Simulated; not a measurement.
Compare A (`C#CSCN`) with its isomer B (`NC1=CSC1`).

Program: an electronic-structure code. Geometries: PBE0-D4/def2-TZVP. ΔE: electronic, gas phase. CCSD(T)/CBS is the MP2 limit (def2-TZVPP, def2-QZVPP) plus CCSD(T) − MP2 in def2-TZVPP, frozen cores. Functionals use def2-TZVPP. B3LYP here is the variant with VWN-RPA as its local correlation; programs differ in this. Each species was taken in one conformer, which may not be the lowest.

Q: Which isomer does CCSD(T)/CBS put lower? Give the gap. (Best estimate.)

A: Computed: B, by 17.2 kcal/mol.

Q: Give E(B) − E(A) in kcal/mol with PBE0-D4, CCSD/def2-TZVPP, MP2/def2-TZVPP, B3LYP, CCSD(T)/def2-TZVPP, PBE-D4, HF/def2-TZVPP. (An estimate is asked.)

A: The calculation gave: PBE0-D4 -22.2, CCSD/def2-TZVPP -16.8, MP2/def2-TZVPP -16.5, B3LYP -15.4, CCSD(T)/def2-TZVPP -16.8, PBE-D4 -20.2, HF/def2-TZVPP -14.4. None reverses the order clearly.

Largest T1 diagnostic: 0.013.

From PBE to PBE0 (25 % exact exchange), in def2-TZVPP and without D4, E(B) − E(A) moves by −2.2 kcal/mol. In def2-TZVPP, CCSD(T) changes the Hartree–Fock value by −2.4 kcal/mol (the triples alone add +0.0 kcal/mol) and MP2 changes it by −2.1 kcal/mol.

Wall times of runs on species here (10 atoms): PBE-D4/def2-TZVPP single point (2 runs), 0.85 to 3 s each; MP2/def2-QZVPP single point (2 runs), 6.5 to 23 s each; PBE0-D4/def2-TZVP relaxation (2 runs), 8 to 34 s each; PBE0-D4/def2-TZVP vibrational analysis, 2.4 min. They ran on 4 threads of AMD EPYC 9R45 (where recorded). Some hosts were shared, and the program was a development build.
